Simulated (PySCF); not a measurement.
# C₃H₃F₃: core binding energies at several levels of theory

How much do the core binding energies of C₃H₃F₃ (`F[C@H]1CC1(F)F`) depend on the level of theory, and what does each level cost?

Programs: PySCF 2.14.0, with density-fitted response routines of our own. Each step states its level of theory. These are calculated values for one molecule in the gas phase, unless marked as measured. Atoms count from 0, in the outputs and in this text.

## (1) Starting geometry

9 atoms, charge 0, multiplicity 1; geometry from: GFN2-xTB. The atoms were then displaced at random by about 0.01 Å, so the start is not that level's minimum.

Bonds of the start (Å): F0–C1 1.37, C1–C2 1.52, C2–C3 1.47, C3–F4 1.36, C3–F5 1.36, C3–C1 1.46, C1–H6 1.09, C2–H7 1.08, C2–H8 1.06.

## (2) Relaxing the molecule at PBE0-D3(BJ)/def2-SVP

What the job is given:

```
{"job": {"xc": "PBE0", "basis": "def2-SVP", "d3": "d3bj", "grid": 1, "shake": 0.01, "kind": "geom"}, "charge": 0, "multiplicity": 1}
F      1.650000    -0.516720    -0.966290
C      0.838420    -0.201640     0.090250
C     -0.224120     0.876440    -0.081400
C     -0.574330    -0.550570     0.036810
F     -1.141230    -1.202950    -1.018410
F     -1.205630    -0.988810     1.164270
H      1.396350    -0.309210     1.023970
H     -0.385080     1.546910     0.749660
H     -0.296560     1.329400    -1.032590
```

Started as:

```bash
$ OMP_NUM_THREADS=1 python probes_run.py task.json out
```

The driver reads the jobs from task.json and runs them one after another.

Log:

```text
step   0  E = -414.86466979  max force = 0.047756
step   1  E = -414.86592161  max force = 0.023486
step   2  E = -414.86880711  max force = 0.011479
step   3  E = -414.86937813  max force = 0.007914
step   4  E = -414.86953626  max force = 0.002511
step   5  E = -414.86955823  max force = 0.000796
step   6  E = -414.86957325  max force = 0.000754
step   7  E = -414.86958011  max force = 0.000850
step   8  E = -414.86958413  max force = 0.000446
optimisation converged
```

It took 25 s on 1 thread of Arm Neoverse V2, shared host; peak memory 0.41 GiB.

The steps of the relaxation:

| step | energy from step 0 (eV) | largest force component (eV/Å) |
| --- | --- | --- |
| 0 | 0.0000 | 2.4557 |
| 1 | -0.0341 | 1.2077 |
| 2 | -0.1126 | 0.5903 |
| 3 | -0.1281 | 0.4070 |
| 4 | -0.1324 | 0.1291 |
| 5 | -0.1330 | 0.0409 |
| 6 | -0.1334 | 0.0388 |
| 7 | -0.1336 | 0.0437 |
| 8 | -0.1337 | 0.0229 |

Distances of close pairs at the start and the end, largest changes first:

| bond | before (Å) | after (Å) | change (Å) |
| --- | --- | --- | --- |
| C2–H8 | 1.056 | 1.094 | +0.038 |
| C3–F4 | 1.364 | 1.331 | -0.033 |
| C3–F5 | 1.364 | 1.336 | -0.028 |
| C1–C3 | 1.456 | 1.481 | +0.025 |
| F0–C1 | 1.369 | 1.347 | -0.022 |
| C2–H7 | 1.080 | 1.093 | +0.013 |
| C2–C3 | 1.474 | 1.483 | +0.009 |
| C1–C2 | 1.523 | 1.519 | -0.004 |

The final coordinates are the input of the step that follows.

| at the end point | value |
| --- | --- |
| point group (found at 0.08 Å tolerance) | C1 |
| rotational constants (GHz, main isotopes) | 5.858, 3.058, 2.646 |
| dipole moment (D) | 2.05 |

## (3) X-ray photoelectron lines: SCAN, X2C

What the job is given:

```
{"job": {"kind": "xps"}, "charge": 0, "multiplicity": 1}
F      1.836772    -0.021142    -0.644172
C      0.830007    -0.108100     0.246780
C     -0.357063     0.822143     0.064604
C     -0.475492    -0.628652    -0.220222
F     -0.593704    -1.036503    -1.482025
F     -1.195569    -1.401152     0.598588
H      1.160962    -0.351575     1.262448
H     -0.839640     1.234116     0.954320
H     -0.310671     1.474037    -0.812167
```

Level: delta-SCF UKS SCAN, pcX-2 on the ionised atom, pcseg-1 elsewhere, spin-free X2C.

Log:

```text
ground state, core basis on atom 0 (F), 130 functions
  cycle   1  E = -415.66510641  |g| = 7.55e-01
  cycle   2  E = -415.50367915  |g| = 1.28e+00
  cycle   3  E = -415.75105594  |g| = 1.20e-01
  cycle   4  E = -415.75375132  |g| = 4.50e-02
  cycle   5  E = -415.75416885  |g| = 1.13e-02
  cycle   6  E = -415.75419336  |g| = 4.39e-03
  cycle   7  E = -415.75419467  |g| = 1.40e-03
  cycle   8  E = -415.75419571  |g| = 5.39e-04
  cycle   9  E = -415.75419687  |g| = 8.06e-05
  E(ground) = -415.75156962 Eh
hole in F 1s of atom 0
  cycle   1  E = -389.38227990  |g| = 2.58e+00
  cycle   2  E = -388.88596192  |g| = 2.35e+00
  cycle   3  E = -390.06850575  |g| = 6.77e-01
  cycle   4  E = -390.20853751  |g| = 3.88e-01
  cycle   5  E = -390.26504341  |g| = 9.46e-02
  cycle   6  E = -390.26711310  |g| = 4.81e-02
  cycle   7  E = -390.26799765  |g| = 6.26e-03
  cycle   8  E = -390.26800972  |g| = 3.54e-03
  cycle   9  E = -390.26801491  |g| = 1.31e-03
  cycle  10  E = -390.26801439  |g| = 3.70e-04
  E(ion) = -390.27159384 Eh   <S^2> = 0.7571   hole on atom = 1.000   binding energy = 693.345 eV
ground state, core basis on atom 1 (C), 130 functions
  cycle   1  E = -415.71400294  |g| = 9.46e-02
  cycle   2  E = -415.71219442  |g| = 1.30e-01
  cycle   3  E = -415.71481481  |g| = 2.00e-02
  cycle   4  E = -415.71487507  |g| = 6.11e-03
  cycle   5  E = -415.71488194  |g| = 1.18e-03
  cycle   6  E = -415.71488374  |g| = 1.97e-04
  E(ground) = -415.71023519 Eh
hole in C 1s of atom 1
  cycle   1  E = -404.36217123  |g| = 1.51e+00
  cycle   2  E = -403.26636398  |g| = 2.17e+00
  cycle   3  E = -404.83338684  |g| = 4.90e-01
  cycle   4  E = -404.88644515  |g| = 2.96e-01
  cycle   5  E = -404.91266638  |g| = 7.05e-02
  cycle   6  E = -404.91449292  |g| = 2.07e-02
  cycle   7  E = -404.91468620  |g| = 7.18e-03
  cycle   8  E = -404.91470579  |g| = 4.75e-03
  cycle   9  E = -404.91471347  |g| = 1.59e-03
  cycle  10  E = -404.91471711  |g| = 9.31e-04
  cycle  11  E = -404.91471759  |g| = 3.15e-04
  E(ion) = -404.91119814 Eh   <S^2> = 0.7727   hole on atom = 1.000   binding energy = 293.857 eV
ground state, core basis on atom 2 (C), 130 functions
  cycle   1  E = -415.71063904  |g| = 5.79e-02
  cycle   2  E = -415.71060768  |g| = 2.07e-02
  cycle   3  E = -415.71058799  |g| = 2.30e-02
  cycle   4  E = -415.71070791  |g| = 2.94e-03
  cycle   5  E = -415.71070729  |g| = 7.42e-04
  cycle   6  E = -415.71070745  |g| = 1.09e-04
  E(ground) = -415.70647835 Eh
hole in C 1s of atom 2
  cycle   1  E = -404.43068342  |g| = 1.51e+00
  cycle   2  E = -403.58154782  |g| = 1.96e+00
  cycle   3  E = -404.90428516  |g| = 4.86e-01
  cycle   4  E = -404.95709815  |g| = 3.14e-01
  cycle   5  E = -404.98675532  |g| = 6.44e-02
  cycle   6  E = -404.98809967  |g| = 2.08e-02
  cycle   7  E = -404.98826685  |g| = 7.88e-03
  cycle   8  E = -404.98828481  |g| = 4.86e-03
  cycle   9  E = -404.98829459  |g| = 1.12e-03
  cycle  10  E = -404.98829558  |g| = 8.38e-04
  cycle  11  E = -404.98829561  |g| = 3.37e-04
  E(ion) = -404.98404330 Eh   <S^2> = 0.7697   hole on atom = 1.000   binding energy = 291.772 eV
ground state, core basis on atom 3 (C), 130 functions
  cycle   1  E = -415.71843359  |g| = 5.91e-02
  cycle   2  E = -415.71840414  |g| = 2.28e-02
  cycle   3  E = -415.71837897  |g| = 2.63e-02
  cycle   4  E = -415.71850369  |g| = 2.35e-03
  cycle   5  E = -415.71850503  |g| = 8.61e-04
  cycle   6  E = -415.71850717  |g| = 1.17e-04
  E(ground) = -415.71386257 Eh
hole in C 1s of atom 3
  cycle   1  E = -404.29462145  |g| = 1.51e+00
  cycle   2  E = -402.45935113  |g| = 2.61e+00
  cycle   3  E = -404.73073167  |g| = 5.62e-01
  cycle   4  E = -404.78533105  |g| = 4.18e-01
  cycle   5  E = -404.83812571  |g| = 1.00e-01
  cycle   6  E = -404.84137022  |g| = 3.10e-02
  cycle   7  E = -404.84168330  |g| = 1.35e-02
  cycle   8  E = -404.84174178  |g| = 5.06e-03
  cycle   9  E = -404.84175542  |g| = 1.35e-03
  cycle  10  E = -404.84175714  |g| = 8.85e-04
  cycle  11  E = -404.84175826  |g| = 3.79e-04
  E(ion) = -404.83891074 Eh   <S^2> = 0.7714   hole on atom = 1.000   binding energy = 295.923 eV
ground state, core basis on atom 4 (F), 130 functions
  cycle   1  E = -415.75337236  |g| = 1.19e-01
  cycle   2  E = -415.75291281  |g| = 6.97e-02
  cycle   3  E = -415.75301355  |g| = 6.56e-02
  cycle   4  E = -415.75360634  |g| = 4.36e-03
  cycle   5  E = -415.75361078  |g| = 6.99e-04
  cycle   6  E = -415.75361015  |g| = 2.09e-04
  E(ground) = -415.75090998 Eh
hole in F 1s of atom 4
  cycle   1  E = -389.36820978  |g| = 2.58e+00
  cycle   2  E = -388.97246650  |g| = 2.31e+00
  cycle   3  E = -390.08977240  |g| = 6.35e-01
  cycle   4  E = -390.19358119  |g| = 3.96e-01
  cycle   5  E = -390.24948756  |g| = 8.09e-02
  cycle   6  E = -390.25099676  |g| = 4.35e-02
  cycle   7  E = -390.25178613  |g| = 5.24e-03
  cycle   8  E = -390.25179479  |g| = 2.35e-03
  cycle   9  E = -390.25179691  |g| = 5.13e-04
  cycle  10  E = -390.25179642  |g| = 2.83e-04
  E(ion) = -390.25546546 Eh   <S^2> = 0.7572   hole on atom = 1.000   binding energy = 693.766 eV
ground state, core basis on atom 5 (F), 130 functions
  cycle   1  E = -415.75245305  |g| = 1.40e-01
  cycle   2  E = -415.75017567  |g| = 1.48e-01
  cycle   3  E = -415.75307207  |g| = 5.37e-02
  cycle   4  E = -415.75350602  |g| = 8.04e-03
  cycle   5  E = -415.75351536  |g| = 1.04e-03
  cycle   6  E = -415.75351592  |g| = 2.11e-04
  E(ground) = -415.75055129 Eh
hole in F 1s of atom 5
  cycle   1  E = -389.36755871  |g| = 2.58e+00
  cycle   2  E = -388.87020163  |g| = 2.36e+00
  cycle   3  E = -390.03482943  |g| = 7.23e-01
  cycle   4  E = -390.18691792  |g| = 4.23e-01
  cycle   5  E = -390.24803992  |g| = 9.54e-02
  cycle   6  E = -390.25041668  |g| = 4.69e-02
  cycle   7  E = -390.25134150  |g| = 5.11e-03
  cycle   8  E = -390.25134859  |g| = 2.92e-03
  cycle   9  E = -390.25135414  |g| = 6.98e-04
  cycle  10  E = -390.25135324  |g| = 4.30e-04
  E(ion) = -390.25586009 Eh   <S^2> = 0.7575   hole on atom = 1.000   binding energy = 693.746 eV
```

Wall time 26 s (1 thread of Arm Neoverse V2, shared host); peak memory 0.43 GiB.

The holes in one table. −ε is the ground-state orbital energy:

| hole | stands for | environment | ΔSCF (eV) | −ε (eV) | ⟨S²⟩ |
| --- | --- | --- | --- | --- | --- |
| F1s on F0 | F0 | fluorine on an sp3 carbon | 693.35 | 667.2 | 0.757 |
| C1s on C1 | C1 | three-membered-ring carbon bearing a halogen | 293.86 | 276.6 | 0.773 |
| C1s on C2 | C2 | three-membered-ring carbon | 291.77 | 274.6 | 0.770 |
| C1s on C3 | C3 | three-membered-ring carbon bearing a halogen | 295.92 | 278.5 | 0.771 |
| F1s on F4 | F4 | fluorine of a CF2 group | 693.77 | 667.6 | 0.757 |
| F1s on F5 | F5 | fluorine of a CF2 group | 693.75 | 667.6 | 0.757 |

## (4) X-ray photoelectron lines: B3LYP, X2C

Settings changed since step 3:

```diff
@@ -1,2 +1,2 @@
-{"job": {"kind": "xps"}, "charge": 0, "multiplicity": 1}
+{"job": {"kind": "xps", "xc": "B3LYP"}, "charge": 0, "multiplicity": 1}
 F      1.836772    -0.021142    -0.644172
```

Level: delta-SCF UKS B3LYP, pcX-2 on the ionised atom, pcseg-1 elsewhere, spin-free X2C.

Log:

```text
ground state, core basis on atom 0 (F), 130 functions
  cycle   1  E = -415.78248418  |g| = 7.63e-01
  cycle   2  E = -415.65252002  |g| = 1.20e+00
  cycle   3  E = -415.87680064  |g| = 8.03e-02
  cycle   4  E = -415.87778062  |g| = 3.85e-02
  cycle   5  E = -415.87808693  |g| = 6.94e-03
  cycle   6  E = -415.87809504  |g| = 2.63e-03
  cycle   7  E = -415.87809683  |g| = 4.60e-04
  E(ground) = -415.87828782 Eh
hole in F 1s of atom 0
  cycle   1  E = -389.51728434  |g| = 2.60e+00
  cycle   2  E = -389.36688817  |g| = 2.20e+00
  cycle   3  E = -390.34227602  |g| = 4.24e-01
  cycle   4  E = -390.37887619  |g| = 2.64e-01
  cycle   5  E = -390.40834921  |g| = 3.74e-02
  cycle   6  E = -390.40866396  |g| = 2.07e-02
  cycle   7  E = -390.40881765  |g| = 2.84e-03
  cycle   8  E = -390.40882116  |g| = 8.51e-04
  cycle   9  E = -390.40882105  |g| = 2.16e-04
  E(ion) = -390.40908635 Eh   <S^2> = 0.7549   hole on atom = 1.000   binding energy = 693.052 eV
ground state, core basis on atom 1 (C), 130 functions
  cycle   1  E = -415.83159214  |g| = 7.53e-02
  cycle   2  E = -415.83066894  |g| = 9.92e-02
  cycle   3  E = -415.83222219  |g| = 1.05e-02
  cycle   4  E = -415.83223712  |g| = 3.96e-03
  cycle   5  E = -415.83223878  |g| = 3.54e-04
  E(ground) = -415.83249579 Eh
hole in C 1s of atom 1
  cycle   1  E = -404.48305149  |g| = 1.52e+00
  cycle   2  E = -403.68180967  |g| = 2.01e+00
  cycle   3  E = -404.97463958  |g| = 4.03e-01
  cycle   4  E = -405.01267518  |g| = 2.32e-01
  cycle   5  E = -405.02900032  |g| = 4.02e-02
  cycle   6  E = -405.02963271  |g| = 1.12e-02
  cycle   7  E = -405.02969321  |g| = 2.70e-03
  cycle   8  E = -405.02969684  |g| = 1.75e-03
  cycle   9  E = -405.02969977  |g| = 6.10e-04
  cycle  10  E = -405.02969952  |g| = 2.71e-04
  E(ion) = -405.02989998 Eh   <S^2> = 0.7618   hole on atom = 1.000   binding energy = 293.954 eV
ground state, core basis on atom 2 (C), 130 functions
  cycle   1  E = -415.82880160  |g| = 4.48e-02
  cycle   2  E = -415.82875648  |g| = 2.51e-02
  cycle   3  E = -415.82882707  |g| = 1.67e-02
  cycle   4  E = -415.82888194  |g| = 2.06e-03
  cycle   5  E = -415.82888299  |g| = 3.45e-04
  E(ground) = -415.82887894 Eh
hole in C 1s of atom 2
  cycle   1  E = -404.55231794  |g| = 1.52e+00
  cycle   2  E = -403.92074062  |g| = 1.84e+00
  cycle   3  E = -405.05396403  |g| = 3.66e-01
  cycle   4  E = -405.08685855  |g| = 2.22e-01
  cycle   5  E = -405.10159123  |g| = 3.78e-02
  cycle   6  E = -405.10211193  |g| = 1.02e-02
  cycle   7  E = -405.10215997  |g| = 2.31e-03
  cycle   8  E = -405.10216298  |g| = 1.69e-03
  cycle   9  E = -405.10216470  |g| = 4.68e-04
  E(ion) = -405.10217301 Eh   <S^2> = 0.7605   hole on atom = 1.000   binding energy = 291.889 eV
ground state, core basis on atom 3 (C), 130 functions
  cycle   1  E = -415.83610950  |g| = 5.05e-02
  cycle   2  E = -415.83598389  |g| = 4.10e-02
  cycle   3  E = -415.83624676  |g| = 1.56e-02
  cycle   4  E = -415.83628746  |g| = 2.97e-03
  cycle   5  E = -415.83628813  |g| = 3.65e-04
  E(ground) = -415.83644400 Eh
hole in C 1s of atom 3
  cycle   1  E = -404.41685198  |g| = 1.52e+00
  cycle   2  E = -403.45178447  |g| = 2.18e+00
  cycle   3  E = -404.90193882  |g| = 4.14e-01
  cycle   4  E = -404.94220703  |g| = 2.23e-01
  cycle   5  E = -404.95699051  |g| = 4.51e-02
  cycle   6  E = -404.95773630  |g| = 1.47e-02
  cycle   7  E = -404.95782189  |g| = 3.71e-03
  cycle   8  E = -404.95782779  |g| = 1.70e-03
  cycle   9  E = -404.95783009  |g| = 5.60e-04
  cycle  10  E = -404.95783068  |g| = 4.08e-04
  E(ion) = -404.95798578 Eh   <S^2> = 0.7618   hole on atom = 1.000   binding energy = 296.018 eV
ground state, core basis on atom 4 (F), 130 functions
  cycle   1  E = -415.87739401  |g| = 8.64e-02
  cycle   2  E = -415.87707019  |g| = 6.28e-02
  cycle   3  E = -415.87744453  |g| = 3.69e-02
  cycle   4  E = -415.87763444  |g| = 2.41e-03
  cycle   5  E = -415.87763480  |g| = 6.90e-04
  cycle   6  E = -415.87763577  |g| = 8.91e-05
  E(ground) = -415.87774589 Eh
hole in F 1s of atom 4
  cycle   1  E = -389.50322924  |g| = 2.60e+00
  cycle   2  E = -389.34851856  |g| = 2.21e+00
  cycle   3  E = -390.31909436  |g| = 4.61e-01
  cycle   4  E = -390.35768754  |g| = 3.13e-01
  cycle   5  E = -390.39303160  |g| = 4.35e-02
  cycle   6  E = -390.39350463  |g| = 2.14e-02
  cycle   7  E = -390.39369506  |g| = 2.63e-03
  cycle   8  E = -390.39369823  |g| = 9.47e-04
  cycle   9  E = -390.39369832  |g| = 3.59e-04
  E(ion) = -390.39379803 Eh   <S^2> = 0.7549   hole on atom = 1.000   binding energy = 693.454 eV
ground state, core basis on atom 5 (F), 130 functions
  cycle   1  E = -415.87709332  |g| = 9.57e-02
  cycle   2  E = -415.87639863  |g| = 8.92e-02
  cycle   3  E = -415.87744191  |g| = 3.17e-02
  cycle   4  E = -415.87759247  |g| = 3.24e-03
  cycle   5  E = -415.87759353  |g| = 7.03e-04
  cycle   6  E = -415.87759253  |g| = 6.82e-05
  E(ground) = -415.87735162 Eh
hole in F 1s of atom 5
  cycle   1  E = -389.50223040  |g| = 2.60e+00
  cycle   2  E = -389.29374364  |g| = 2.24e+00
  cycle   3  E = -390.29918901  |g| = 5.08e-01
  cycle   4  E = -390.35210002  |g| = 3.37e-01
  cycle   5  E = -390.39334644  |g| = 4.94e-02
  cycle   6  E = -390.39396770  |g| = 2.43e-02
  cycle   7  E = -390.39421176  |g| = 2.71e-03
  cycle   8  E = -390.39421487  |g| = 9.35e-04
  cycle   9  E = -390.39421518  |g| = 3.02e-04
  E(ion) = -390.39404583 Eh   <S^2> = 0.7550   hole on atom = 1.000   binding energy = 693.436 eV
```

It took 28 s on 1 thread of Arm Neoverse V2, shared host; peak memory 0.49 GiB.

Binding energies by hole, beside the orbital energy of the ground state; the difference holds orbital relaxation and, for a density functional, its self-interaction error:

| hole | stands for | environment | ΔSCF (eV) | −ε (eV) | ⟨S²⟩ |
| --- | --- | --- | --- | --- | --- |
| F1s on F0 | F0 | fluorine on an sp3 carbon | 693.05 | 672.6 | 0.755 |
| C1s on C1 | C1 | three-membered-ring carbon bearing a halogen | 293.95 | 279.9 | 0.762 |
| C1s on C2 | C2 | three-membered-ring carbon | 291.89 | 277.9 | 0.761 |
| C1s on C3 | C3 | three-membered-ring carbon bearing a halogen | 296.02 | 281.8 | 0.762 |
| F1s on F4 | F4 | fluorine of a CF2 group | 693.45 | 673.0 | 0.755 |
| F1s on F5 | F5 | fluorine of a CF2 group | 693.44 | 673.0 | 0.755 |

(Continued in part 2 of 4.)
